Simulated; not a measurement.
This script for a single point in a Gaussian basis of C4H4N2, SMILES CC(C#N)C#N with the program's Python interface holds a mistake.

`energy.py`
```python
"""Single point of C4H4N2 in a Gaussian basis."""

import json

import dft as az


def main() -> None:
    c4h4n2 = (
        az.Crystal.molecule()
        .atom("C", [-0.9153, -0.665, 0.2291])
        .atom("C", [0.1086, 0.2952, -0.3738])
        .atom("C", [1.3801, -0.3982, -0.6119])
        .atom("N", [2.3824, -0.9454, -0.8003])
        .atom("C", [0.3375, 1.4297, 0.5288])
        .atom("N", [0.5172, 2.3248, 1.2403])
        .atom("H", [-0.5566, -1.0675, 1.2019])
        .atom("H", [-1.8811, -0.1399, 0.3927])
        .atom("H", [-1.0973, -1.5139, -0.4648])
    )

    base = (
        c4h4n2.calculation()
        .basis(gaussian="def2-SVPD")
        .correlation("MP2")
    )
    res = base.run(threads=1)
    data = res.report

    print(f"E = {data['free_energy_ev']:.6f} eV = {data['free_energy_ev'] / 27.211386246:.7f} Ha")
    print("converged:", data["converged"], " doubts:", data["published_state_doubts"] or "none")

    parts = data["correlation"]
    for name in ("random_phase", "coupled_cluster", "perturbative"):
        if name in parts:
            print(f"{name:16s} {parts[name]['energy']['hartree']:12.7f} Ha")
    if "second_order" in parts:
        pair = parts["second_order"]
        print(f"MP2 same spin {pair['same_spin']['hartree']:.7f} Ha, opposite spin {pair['opposite_spin']['hartree']:.7f} Ha")

    state = data["mean_field"]["state"]
    print(f"mean field: {state['energy']['hartree']:.7f} Ha, <S^2> = {abs(state['spin_squared']):.4f}, stability: {state.get('stability', {}).get('kind')}")
    with open("c4h4n2.json", "w") as handle:
        json.dump({k: data[k] for k in ("free_energy_ev", "reference_energy_ev", "n_occupied", "n_virtual")}, handle, indent=1)


if __name__ == "__main__":
    main()
```

```console
$ python energy.py
E = -7147.991490 eV = -262.6838422 Ha
converged: True  doubts: none
MP2 same spin -0.2193089 Ha, opposite spin -0.6215335 Ha
mean field: -261.8402454 Ha, <S^2> = 0.7500, stability: minimum
```

No error stopped it. What is wrong with the input all the same?

The fault: an atom is missing. Mended:

```diff
--- before
+++ after
@@ -19,2 +19,3 @@
         .atom("H", [-1.0973, -1.5139, -0.4648])
+        .atom("H", [-0.2755, 0.6802, -1.342])
     )
```

The mended script runs so:

```console
$ python energy.py
E = -7166.125322 eV = -263.3502482 Ha
converged: True  doubts: none
MP2 same spin -0.2239419 Ha, opposite spin -0.6473231 Ha
mean field: -262.4789831 Ha, <S^2> = 0.0000, stability: minimum
```

It writes `c4h4n2.json`:
```json
{
 "free_energy_ev": -7166.125321793177,
 "reference_energy_ev": -7142.4169915177,
 "n_occupied": [
  15,
  15
 ],
 "n_virtual": [
  131,
  131
 ]
}
```

Reading the output:
- Total energies depend on the basis set; only differences at equal settings carry meaning.
- The geometry is a force-field or estimated start, not a minimum of this method, and the basis set is short of its limit.
- S² is that of the Hartree-Fock reference.
- The whole script took 3.7 s on 1 thread of Intel(R) Xeon(R) 6975P-C (Granite Rapids), on a shared host, peak memory 0.39 GiB.

(Lines on the test bed's own set-up are left out of the output.)
